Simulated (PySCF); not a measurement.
# BH4O− (SMILES [BH3-]O): PBE0/STO-6G

What is the vertical ionisation energy of BH4O− at PBE0/STO-6G? 

The results are computed with PySCF 2.14.0.

6 further runs of the same task are left out: 6 set aside as unsound or not needed.

### 1 Starting point

BH4O− has 6 atoms, charge -1, and is taken as a singlet. SMILES: `[BH3-]O`. Geometry: relaxed at GFN2-xTB.

Bond lengths: B1–O2 1.506 Å, B1–H3 1.247 Å, B1–H4 1.218 Å, B1–H5 1.247 Å, O2–H6 0.957 Å. Angles: B1–O2–H6 105.4°, O2–B1–H3 110.8°, O2–B1–H4 108.0°, O2–B1–H5 110.8°, H3–B1–H4 109.7°, H3–B1–H5 107.7°, H4–B1–H5 109.8°.

### 2 The energy at PBE0/STO-6G

Contents of input.xyz:

```xyz
6

B     -0.074670    -0.173680    -0.316420
O     -0.013550     1.016190     0.603980
H      1.062740    -0.650510    -0.499740
H     -0.542300     0.195170    -1.379270
H     -0.789000    -1.072510     0.169030
H      0.356770     0.685330     1.422430
```

Contents of calc.py:

```python
# [BH3-]O
from pyscf import gto, dft

system = gto.Mole()
system.atom = 'input.xyz'
system.verbose = 3
system.charge = -1
system.max_memory = 1860
system.basis = 'sto-6g'
system.spin = 0
system.build()

ks = dft.RKS(system, xc='pbe0')
ks.grids.level = 5
ks.conv_tol = 1e-10
ks.kernel()
if not ks.converged:
    ks = ks.newton().run(ks.mo_coeff, ks.mo_occ)

energy = ks.e_tot
print(f'total energy: {energy:.8f} hartree')
```

Started as:

```sh
$ OMP_NUM_THREADS=1 python calc.py
```

Standard output:

```text
converged SCF energy = -101.880234211864
total energy: -101.88023421 hartree
```

Run time: 2.3 s. Hardware: 1 thread of Arm Neoverse V2, shared host; peak memory 0.18 GiB.

### 3 Doublet neutral BH4O at the same level

Contents of calc.py:

```python
from pyscf import gto, dft

molecule = gto.Mole()
molecule.atom = '''
B   -0.074670  -0.173680  -0.316420
O   -0.013550   1.016190   0.603980
H    1.062740  -0.650510  -0.499740
H   -0.542300   0.195170  -1.379270
H   -0.789000  -1.072510   0.169030
H    0.356770   0.685330   1.422430
'''
molecule.basis = 'sto-6g'
molecule.max_memory = 1860
molecule.spin = 1
molecule.charge = 0
molecule.verbose = 3
molecule.build()

mf = dft.UKS(molecule)
mf.xc = 'pbe0'
mf.conv_tol = 1e-10
mf.grids.level = 5
mf.kernel()
if not mf.converged:
    mf = mf.newton().run(mf.mo_coeff, mf.mo_occ)

e_tot = mf.e_tot
print('Final energy', e_tot)
```

Started as:

```sh
$ OMP_NUM_THREADS=1 python calc.py
```

Standard output:

```text
converged SCF energy = -101.907905442953  <S^2> = 0.7539484  2S+1 = 2.0039445
Final energy -101.90790544295261
```

Wall time 3.6 s (1 thread of Arm Neoverse V2, shared host); peak memory 0.18 GiB.

### 4 Summary of results

Level: PBE0/STO-6G.

```
                                                            quantity          value
                                         singlet BH4O−: total energy  -101.88023 Eh
                                          singlet BH4O−: HOMO energy        4.66 eV
                                          singlet BH4O−: LUMO energy       18.29 eV
singlet BH4O−: HOMO–LUMO gap (to an unbound level, set by the basis)       13.63 eV
                                  doublet neutral BH4O: total energy  -101.90791 Eh
                                 doublet neutral BH4O: dipole moment         3.00 D
            doublet neutral BH4O: HOMO energy (highest over α and β)       -6.54 eV
             doublet neutral BH4O: LUMO energy (lowest over α and β)       -2.96 eV
                                          doublet neutral BH4O: ⟨S²⟩          0.754
                 vertical detachment energy (to the doublet neutral)      -0.753 eV
```

The species is unbound against losing an electron at this level, by 0.75 eV (−72.7 kJ/mol); missing correlation or diffuse functions can give that sign where the real anion is bound. In a minimal basis such a difference can be off by several eV, whatever the method. Mulliken charges (singlet BH4O−) run from -0.43 on O2 to +0.10 on H6; they depend strongly on the basis. The HOMO (singlet BH4O−) lies at positive energy, 4.66 eV; only total energies tell whether the electron is bound. Mulliken charges (doublet neutral BH4O) run from -0.12 on O2 to +0.28 on H6.
